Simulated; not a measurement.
A run for the program: U-CCSD(T)/cc-pV(T+d)Z on SiH, 2S+1 = 2, a point of a bond scan (R = 1.530 Å). Files ending in .json are basis or fitting sets from the Basis Set Exchange.

Input:
```yaml
crystal:
  periodic: [false, false, false]
  atoms:
    - {symbol: Si, position_ang: [-0.00000000, -0.00000000, -0.10197149]}
    - {symbol: H, position_ang: [0.00000000, 0.00000000, 1.42760085]}
basis:
  gaussian:
    orbitals: cc-pV_T+d_Z.json
magnetization: {spin_polarized: true, initial_magnetization: 1}
correlation: {method: ccsd_t, electrons: outside_noble_gas}
scf: {omitted_lower_state_checks: [cluster_reference]}
```

It printed:

```
WARN dft: RAYON_NUM_THREADS=1 ignored (pool sized by the plan → 1); use --threads N
Functional definition: HF
these checks for a lower state are left out or cut short: cluster_reference
integrals: 0.03 GiB planned
315 factors; integrals over basis functions are off by at most 1.1e-3 eV
mean field: 0.07 GiB planned
mean field evaluation 1: about -7875.6411 eV, gradient 5.4e0 eV
mean field evaluation 2: about -7875.6411 eV, gradient 5.4e0 eV
mean field evaluation 4: about -7876.0485 eV, gradient 6.0e-1 eV
mean field evaluation 8: about -7876.0554 eV, gradient 2.4e-3 eV
mean field evaluation 16: about -7876.0556 eV, gradient 4.3e-2 eV
mean field evaluation 32: about -7876.0554 eV, gradient 2.1e-6 eV
mean field -7876.05560855 eV, -289.4397050320 hartree, gradient 1.3e-6 eV, S^2 0.790180; 6 other end points of the search recorded, 0 dependent functions left out
5 core orbitals not correlated
reference -7876.05560855 eV, -289.4397050320 hartree; 3, 2 occupied and 45, 46 virtual orbitals, 315 factors
second order -2.17889433 eV of doubles, -0.00000000 eV of singles
coupled cluster: 0.09 GiB planned
cycle   1  -2.60618535 eV  change   -4.3e-1 eV  update   6.3e-2
cycle   2  -2.82157950 eV  change   -2.2e-1 eV  update   3.0e-2
cycle   3  -2.84080894 eV  change   -1.9e-2 eV  update   1.2e-2
cycle   4  -2.84620110 eV  change   -5.4e-3 eV  update   6.3e-3
cycle   5  -2.84744129 eV  change   -1.2e-3 eV  update   4.2e-3
cycle   6  -2.84849031 eV  change   -1.0e-3 eV  update   2.1e-3
cycle   7  -2.84971093 eV  change   -1.2e-3 eV  update   8.8e-4
cycle   8  -2.84914432 eV  change    5.7e-4 eV  update   4.2e-4
cycle   9  -2.84935111 eV  change   -2.1e-4 eV  update   2.1e-4
cycle  10  -2.84940815 eV  change   -5.7e-5 eV  update   1.0e-4
cycle  11  -2.84942488 eV  change   -1.7e-5 eV  update   4.1e-5
cycle  12  -2.84940766 eV  change    1.7e-5 eV  update   1.2e-5
cycle  13  -2.84941113 eV  change   -3.5e-6 eV  update   4.6e-6
perturbative correction -0.08282751 eV, -0.0030438549 hartree
Total energy: -7878.98784720 eV, -289.5474628147 hartree
Checks for a lower state left out: cluster_reference
```

Self-consistency was reached.

Cost: roughly 1.2 core-seconds.
